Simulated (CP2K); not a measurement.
# [CF2]+ (SMILES F[C+]F): UPBE0/TZV2P-MOLOPT-PBE0-GTH (core potential)

What is the energy change on altering one bond length of [CF2]+ at UPBE0/TZV2P-MOLOPT-PBE0-GTH (core potential)? 

The calculation is run with CP2K 2026.2.

3 further runs of the same task are left out: 2 that didn't finish, 1 set aside as unsound or not needed.

**1. The structure to begin with**

The species is [CF2]+ (3 atoms), meant as a doublet with charge +1. SMILES: `F[C+]F`. Geometry: relaxed at PBE0-D4/def2-TZVP.

Bond lengths: F1–C2 1.214 Å, C2–F3 1.214 Å. Angles: F1–C2–F3 124.6°.

**2. The energy at UPBE0/TZV2P-MOLOPT-PBE0-GTH (core potential)**

File molecule.xyz:

```xyz
3

F      0.379110     0.972980     0.316190
C      0.275710    -0.221360     0.127270
F     -0.654830    -0.751620    -0.443470
```

File calc.inp:

```
&GLOBAL
    PROJECT calc
    RUN_TYPE ENERGY
    PRINT_LEVEL MEDIUM
&END GLOBAL

&FORCE_EVAL
    METHOD QS
    &DFT
        BASIS_SET_FILE_NAME BASIS_MOLOPT_UZH
        BASIS_SET_FILE_NAME BASIS_ADMM_UZH
        POTENTIAL_FILE_NAME POTENTIAL_UZH
        CHARGE 1
        MULTIPLICITY 2
        UNRESTRICTED_KOHN_SHAM T
        &QS
            METHOD GPW
            EPS_DEFAULT 1.0E-10
        &END QS
        ! plane-wave cutoff in Ry
        &MGRID
            CUTOFF 400
            REL_CUTOFF 50
            NGRIDS 4
        &END MGRID
        ! isolated system
        &POISSON
            PERIODIC NONE
            POISSON_SOLVER MULTIPOLE
        &END POISSON
        &SCF
            SCF_GUESS ATOMIC
            EPS_SCF 1.0E-06
            MAX_SCF 60
            ADDED_MOS 3
            &DIAGONALIZATION
                ALGORITHM STANDARD
            &END DIAGONALIZATION
            &MIXING
                METHOD DIRECT_P_MIXING
                ALPHA 0.4
            &END MIXING
        &END SCF
        ! exchange and correlation
        &XC
            &XC_FUNCTIONAL
                &PBE
                    SCALE_X 0.75
                    SCALE_C 1.0
                &END PBE
            &END XC_FUNCTIONAL
            &HF
                FRACTION 0.25
                &SCREENING
                    EPS_SCHWARZ 1.0E-09
                    SCREEN_ON_INITIAL_P F
                &END SCREENING
                &INTERACTION_POTENTIAL
                    POTENTIAL_TYPE COULOMB
                &END INTERACTION_POTENTIAL
                &MEMORY
                    MAX_MEMORY 1050
                &END MEMORY
            &END HF
        &END XC
        &AUXILIARY_DENSITY_MATRIX_METHOD
            ADMM_TYPE ADMMS
            EXCH_CORRECTION_FUNC PBEX
        &END AUXILIARY_DENSITY_MATRIX_METHOD
        &PRINT
            &MOMENTS
                PERIODIC F
                REFERENCE COM
                MAX_MOMENT 1
            &END MOMENTS
            &MO ON
                ENERGIES T
                OCCUPATION_NUMBERS T
                NDIGITS 6
                &EACH
                    QS_SCF 0
                &END EACH
                ADD_LAST NUMERIC
            &END MO
            &HIRSHFELD OFF
            &END HIRSHFELD
        &END PRINT
    &END DFT
    ! structure
    &SUBSYS
        &CELL
            ABC [angstrom] 8 8.7 7.8
            PERIODIC NONE
        &END CELL
        &TOPOLOGY
            COORD_FILE_NAME molecule.xyz
            COORD_FILE_FORMAT XYZ
            &CENTER_COORDINATES
            &END CENTER_COORDINATES
        &END TOPOLOGY
        &KIND F
            BASIS_SET ORB TZV2P-MOLOPT-PBE0-GTH-q7
            BASIS_SET AUX_FIT admm-tzp-q7
            POTENTIAL GTH-PBE0-q7
        &END KIND
        &KIND C
            BASIS_SET ORB TZV2P-MOLOPT-PBE0-GTH-q4
            BASIS_SET AUX_FIT admm-tzp-q4
            POTENTIAL GTH-PBE0-q4
        &END KIND
    &END SUBSYS
&END FORCE_EVAL
```

Launch:

```console
$ OMP_NUM_THREADS=1 cp2k.psmp -i calc.inp -o calc.out
```

What it wrote:

```text
CP2K| version string:                                       CP2K version 2026.2
[...]
 GLOBAL| Method name                                                        CP2K
[...]
 GLOBAL| Run type                                                         ENERGY
[...]
 DFT| Spin unrestricted (spin-polarized) Kohn-Sham calculation               UKS
 DFT| Multiplicity                                                             2
[...]
 DFT| Charge                                                                   1
[...]
 FUNCTIONAL| PBE:
 QS| Method:                                                                 GPW
[...]
 QS| Density cutoff [a.u.]:                                                200.0
[...]
 QS| Relative density cutoff [a.u.]:                                        25.0
[...]
                             - Atoms:                                          3
[...]
                             - Spherical basis functions:                     87
[...]
 Number of electrons:                                                          9
[...]
     1 P_Mix/Diag. 0.40E+00    3.2     1.06957533       -50.7462038623 -5.07E+01
[...]
    19 DIIS/Diag.  0.48E-06    2.7     0.00000045       -53.5769887889 -2.20E-12
  *** SCF run converged in    19 steps ***
[...]
  Overlap energy of the core charge distribution:               0.00000024311998
  Self energy of the core charge distribution:               -144.45869728535354
  Core Hamiltonian energy:                                     39.84115809061340
  Hartree energy:                                              61.61363276959919
  Exchange-correlation energy:                                 -8.11016803241605
  Hartree-Fock Exchange energy:                                -2.46291457445492
  Total energy:                                               -53.57698878889192
[...]
  Ideal and single determinant S**2 :                    0.750000       0.754001
[...]
                     Mulliken Population Analysis
 #  Atom  Element  Kind  Atomic population (alpha,beta) Net charge  Spin moment
       1     F        1         3.466148     3.394347     0.139505     0.071801
       2     C        2         2.067272     1.210712     0.722016     0.856560
       3     F        1         3.466580     3.394941     0.138479     0.071639
 # Total charge and spin        9.000000     8.000000     1.000000     1.000000
[...]
  Dipole moment [Debye]
    X=  0.7820441E+00 Y= -0.6286908E+00 Z=  0.3607545E+00  Total=      1.0662968
 ENERGY| Total FORCE_EVAL ( QS ) energy [hartree]            -53.576988788891924
[...]
```

Wall time 54 s (1 thread of Arm Neoverse V2, shared host); peak memory 0.74 GiB.

**3. The distorted shape, same level**

File run.inp:

```
&GLOBAL
 PROJECT run
 RUN_TYPE ENERGY
 PRINT_LEVEL MEDIUM
&END

&FORCE_EVAL
 METHOD Quickstep
 &DFT
  BASIS_SET_FILE_NAME BASIS_MOLOPT_UZH
  BASIS_SET_FILE_NAME BASIS_ADMM_UZH
  POTENTIAL_FILE_NAME POTENTIAL_UZH
  CHARGE 1
  MULTIPLICITY 2
  UKS T
  ! Quickstep
  &QS
   METHOD GPW
   EPS_DEFAULT 1.0E-10
  &END
  ! real-space grids
  &MGRID
   CUTOFF 400
   REL_CUTOFF 50
   NGRIDS 4
  &END
  &POISSON
   PERIODIC NONE
   POISSON_SOLVER MULTIPOLE
  &END
  &SCF
   SCF_GUESS ATOMIC
   EPS_SCF 1.0E-05
   MAX_SCF 40
   &OT
    MINIMIZER CG
    PRECONDITIONER FULL_ALL
   &END
   &OUTER_SCF
    EPS_SCF 1.0E-05
    MAX_SCF 5
   &END
  &END
  ! exchange and correlation
  &XC
   &XC_FUNCTIONAL
    &PBE
     SCALE_X 0.75
     SCALE_C 1.0
    &END
   &END
   &HF
    FRACTION 0.25
    &SCREENING
     EPS_SCHWARZ 1.0E-09
    &END
    &MEMORY
     MAX_MEMORY 1050
    &END
   &END
  &END
  &AUXILIARY_DENSITY_MATRIX_METHOD
   ADMM_TYPE ADMMS
   EXCH_CORRECTION_FUNC PBEX
  &END
  ! extra output
  &PRINT
   &MOMENTS
    PERIODIC F
    REFERENCE COM
    MAX_MOMENT 1
   &END
   &MO_CUBES
    NLUMO 2
    NHOMO -1
    WRITE_CUBE F
   &END
   &HIRSHFELD OFF
   &END
  &END
 &END
 &SUBSYS
  &CELL
   ABC 8.8 9.1 8.2
   PERIODIC NONE
  &END
  &COORD
   F      1.123558     1.397197     0.772792
   C      1.020158     0.202857     0.583872
   F     -0.654830    -0.751620    -0.443470
  &END
  &TOPOLOGY
   &CENTER_COORDINATES
   &END
  &END
  &KIND F
   BASIS_SET ORB TZV2P-MOLOPT-PBE0-GTH-q7
   BASIS_SET AUX_FIT admm-tzp-q7
   POTENTIAL GTH-PBE0-q7
  &END
  &KIND C
   BASIS_SET ORB TZV2P-MOLOPT-PBE0-GTH-q4
   BASIS_SET AUX_FIT admm-tzp-q4
   POTENTIAL GTH-PBE0-q4
  &END
 &END
&END
```

Launch:

```console
$ OMP_NUM_THREADS=1 cp2k.psmp -i run.inp > run.out 2>&1
```

What it wrote:

```text
CP2K| version string:                                       CP2K version 2026.2
[...]
 GLOBAL| Method name                                                        CP2K
[...]
 GLOBAL| Run type                                                         ENERGY
[...]
 DFT| Spin unrestricted (spin-polarized) Kohn-Sham calculation               UKS
 DFT| Multiplicity                                                             2
[...]
 DFT| Charge                                                                   1
[...]
 FUNCTIONAL| PBE:
 QS| Method:                                                                 GPW
[...]
 QS| Density cutoff [a.u.]:                                                200.0
[...]
 QS| Relative density cutoff [a.u.]:                                        25.0
[...]
                             - Atoms:                                          3
[...]
                             - Spherical basis functions:                     87
[...]
 Number of electrons:                                                          9
[...]
     1 OT CG       0.15E+00    3.7     0.15022599       -51.0197151744 -5.10E+01
[...]
    26 OT CG       0.42E+00    3.3     0.00000609       -53.4498875609 -3.18E-08
  *** SCF run converged in    26 steps ***
[...]
  Overlap energy of the core charge distribution:               0.00000012155579
  Self energy of the core charge distribution:               -144.45869728535354
  Core Hamiltonian energy:                                     39.11306798191422
  Hartree energy:                                              62.22778889724288
  Exchange-correlation energy:                                 -7.92626071506943
  Hartree-Fock Exchange energy:                                -2.40578656117792
  Total energy:                                               -53.44988756088802
[...]
                     Mulliken Population Analysis
 #  Atom  Element  Kind  Atomic population (alpha,beta) Net charge  Spin moment
       1     F        1         3.370165     3.372068     0.257767    -0.001903
       2     C        2         1.682703     1.675020     0.642277     0.007684
       3     F        1         3.947131     2.952912     0.099956     0.994219
 # Total charge and spin        9.000000     8.000000     1.000000     1.000000
[...]
  Dipole moment [Debye]
    X=  0.2046549E+01 Y=  0.1153574E+01 Z=  0.1256270E+01  Total=      2.6640772
[...]
 HOMO - LUMO gap [eV] :    5.581791
 ENERGY| Total FORCE_EVAL ( QS ) energy [hartree]            -53.449887560888016
[...]
```

Run time: 6.2 min. Hardware: 1 thread of Arm Neoverse V2, shared host; peak memory 0.89 GiB.

**4. What came out**

Level: UPBE0/TZV2P-MOLOPT-PBE0-GTH (core potential).

```
                                                         quantity         value
                                        first shape: total energy  -53.57699 Eh
                  first shape: HOMO energy (highest over α and β)     -19.22 eV
                   first shape: LUMO energy (lowest over α and β)     -12.69 eV
                                                first shape: ⟨S²⟩         0.754
                                    distorted shape: total energy  -53.44989 Eh
              distorted shape: HOMO energy (highest over α and β)     -18.85 eV
               distorted shape: LUMO energy (lowest over α and β)     -13.27 eV
                                            distorted shape: ⟨S²⟩         0.754
energy change with the C2–F3 bond stretched from 1.214 to 2.185 Å      3.459 eV
```

In words: With the C2–F3 bond stretched from 1.214 to 2.185 Å the energy rises by 3.46 eV (80 kcal/mol).
